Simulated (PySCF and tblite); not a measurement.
C5H8, numbered as in [CH:1]#[C:2][CH2:3][CH2:4][CH3:5].

The ensemble was built from 90 distance-geometry starts (ETKDG and KDG, MMFF94s, GFN2-xTB) and rests on PBE0-D3(BJ)/def2-SVP geometries. Weights use B3LYP-D3(BJ)/def2-TZVP (IEF-PCM, chloroform) energies plus GFN2-xTB zero-point and thermal terms (modes under about 100 cm⁻¹ blended into free rotors). Symmetry numbers and mirror images are counted. Conformers within 3 kcal/mol (GFN2-xTB free energy) were kept, 8 at most. GIAO shieldings: WP04/pcSseg-1 (IEF-PCM, chloroform). Shifts are against TMS (¹H), TMS (¹³C) at the same level. Run with PySCF (density fitting) and tblite.

Torsions listed: C2–C3–C4–C5. Of a mirror pair one member is shown.

```tsv
conformer	shape	weight %	dipole D
1	63°	63.2	1.08
2	180°	36.8	1.11
```

(1) How do the computed shifts compare with measured ones?

## Answers

(1) 
```tsv
nucleus	signal	leading conformer	average	measured	medium
¹H	H3	2.21	2.15	2.1	not stated per compound (mostly CDCl3 or CCl4)
¹H	H4	1.35	1.38	1.5	not stated per compound (mostly CDCl3 or CCl4)
¹H	H5	1.07	1.02	0.97	not stated per compound (mostly CDCl3 or CCl4)
¹³C	C1	68.4	67.9	68.7	not stated per compound (mostly CDCl3 or CCl4)
¹³C	C2	82.0	82.1	84	not stated per compound (mostly CDCl3 or CCl4)
¹³C	C3	23.8	24.0	20.6	not stated per compound (mostly CDCl3 or CCl4)
¹³C	C4	27.4	28.0	22.2	not stated per compound (mostly CDCl3 or CCl4)
¹³C	C5	16.4	16.9	13.4	not stated per compound (mostly CDCl3 or CCl4)
```

Measured values: Pretsch, Buehlmann, Badertscher, Structure Determination of Organic Compounds, 4th ed. (2009). Mean difference for ¹H: -0.01 ppm, scatter 0.08 ppm. Mean difference for ¹³C: 2.00 ppm, scatter 2.89 ppm. The computed shifts are unscaled and lack vibrational corrections.

The calculation behind this (13 atoms in its input) took 72 s of wall time on one thread of Arm Neoverse V1. The host was shared with other jobs.
